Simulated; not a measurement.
## A small benchmark: atomisation enthalpy at 298 K

6 molecules with nitrogen; the atomisation enthalpy at 298 K in kJ/mol, computed less measured. Shapes, held fixed at every level: PBE0-D4/def2-TZVP. Flexible molecules stand in one conformer, not always the lowest. Thermal terms are harmonic and unscaled (PBE0-D4/def2-TZVP); the spin-orbit lowering of the free atoms is taken from their spectra. Programs: an electronic-structure code. Measured values: Active Thermochemical Tables, CRC Handbook of Chemistry and Physics.

Levels: A = HF/def2-SVP; B = MP2/def2-TZVPP; C = CCSD(T)/def2-SVP.

```csv
molecule,from tabulated heats,A,B,C
C2N2 (SMILES [C-]#[N+][N+]#[C-]),1766,-802,+3,-121
C2H5NS (thioacetamide),3262,-1011,-53,-208
C4H7N (butyronitrile),4832,-1299,-43,-212
C4H9N (SMILES NC1CCC1),5261,-1431,-78,-249
C4H9NO (dimethylacetamide),5779,-1617,-63,-270
C4H11N (tert-butylamine),5859,-1537,-99,-265
```

(1) Sum up the errors.

## Answers

(1) 
```tsv
level	kind	mean error	mean absolute error	worst case
HF/def2-SVP	Hartree–Fock	-1282.8	1282.8	C4H9NO
MP2/def2-TZVPP	perturbation theory	-55.5	56.5	C4H11N
CCSD(T)/def2-SVP	coupled cluster or CI	-220.8	220.8	C4H9NO
```

On this set MP2/def2-TZVPP has the smallest mean absolute error and HF/def2-SVP the largest. HF/def2-SVP is too low in 6 of 6; MP2/def2-TZVPP is too low in 5 of 6; CCSD(T)/def2-SVP is too low in 6 of 6. Heats of the atoms come from ATcT where it has them. The levels differ in basis as well as in method. For HF/def2-SVP and MP2/def2-TZVPP and CCSD(T)/def2-SVP the error tends to grow with the atomisation enthalpy. Hartree–Fock lacks correlation and underbinds. Correlated wave functions converge slowly with the basis. The set is small.

Cost: 18 timed runs behind this (inputs of 4 to 16 atoms) took 0.4 s to 10 min of wall time each (median 40 s), on 2 to 4 threads of various AMD EPYC and Arm Neoverse processors (where recorded), plus one NVIDIA H100 GPU for 3 of the runs. Some hosts and some GPUs were shared, so the times are rough. The program was a development build.
